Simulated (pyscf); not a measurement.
# Four-centre exchange: `[CH3][AlH][CH3]` + `[H][H]` → `[CH3][AlH][CH3]` + `[H][H]`

Gas phase, singlet surface, charge 0. Bonds broken: C1–H11, H4–H12. Bonds formed: C1–H4, H11–H12. Structures and frequencies: ωB97X-D3(BJ)/def2-SVP in PySCF.

Transition state (Å):

```xyz
12

C     -1.4074     1.1540     0.9871
Al    -0.0078     0.4175    -0.1734
C     -0.1234    -1.4052    -0.8788
H     -2.1297     1.4699     2.4824
H     -2.2488     0.5128     1.2275
H     -1.2859     2.1716     1.3421
H      1.2398     1.3363    -0.5419
H     -0.1481    -1.3987    -1.9833
H      0.7663    -1.9969    -0.5985
H     -1.0138    -1.9532    -0.5293
H     -2.8551     1.9735     1.2870
H     -2.9723     1.9725     2.2815
```

One imaginary mode, 2188i cm⁻¹; descent along it reached the two sides named, which are chemically identical. The side distances below are taken where the descent stopped, not at relaxed minima, so the two sides differ slightly and their bonds can still be stretched.

```json
[
 {"bond": "C1–H11", "change": "breaks", "reactant side (Å)": "1.113", "saddle": "1.690", "product side": "4.0"},
 {"bond": "H4–H12", "change": "breaks", "reactant side (Å)": "0.761", "saddle": "1.001", "product side": "2.8"},
 {"bond": "C1–H4", "change": "forms", "reactant side (Å)": "4.0", "saddle": "1.690", "product side": "1.173"},
 {"bond": "H11–H12", "change": "forms", "reactant side (Å)": "2.8", "saddle": "1.001", "product side": "0.769"}
]
```

Electronic energies relative to the separated reactants (kcal/mol):

```tsv
level	barrier	reaction energy	reverse barrier
ωB97X-D3(BJ)/def2-TZVP	117.7	0.0	117.7
PBE/def2-TZVP	103.6	0.0	103.6
r²SCAN/def2-TZVP	109.8	0.0	109.8
B3LYP-D3(BJ)/def2-TZVP	111.7	0.0	111.7
PBE0-D3(BJ)/def2-TZVP	110.4	0.0	110.4
M06-2X/def2-TZVP	117.4	0.0	117.4
ωB97M-D3(BJ)/def2-TZVP	113.6	0.0	113.6
HF/def2-TZVP	141.1	0.0	141.1
```

With ωB97M-D3(BJ)/def2-TZVP energies and thermal terms (ideal gas, 1 atm, RRHO with modes under 100 cm⁻¹ raised to 100, one conformer, R ln 2 for chiral ones without a mode under 150 cm⁻¹), in kcal/mol:

| T (K) | ΔH‡ | ΔG‡ | ΔH | ΔG |
|---|---|---|---|---|
| 298 | 112.0 | 120.5 | 0.0 | 0.0 |
| 600 | 111.3 | 129.5 | 0.0 | 0.0 |
| 900 | 111.4 | 138.6 | 0.0 | 0.0 |
| 1200 | 111.9 | 147.6 | 0.0 | 0.0 |

From the product side, CH₃• + [H₃C–AlH]• + H₂ lies, by one bond made or cut, 25.8 kcal/mol under this saddle at ωB97M-D3(BJ)/def2-TZVP. The same reactants have a lower exit, to CH₃• + [H₃C–AlH]• + H₂ (no saddle counted: cutting one bond costs +87.8 kcal/mol at ωB97M-D3(BJ)/def2-TZVP, against +113.6 kcal/mol here). One saddle was located; it need not be the lowest between these sides.
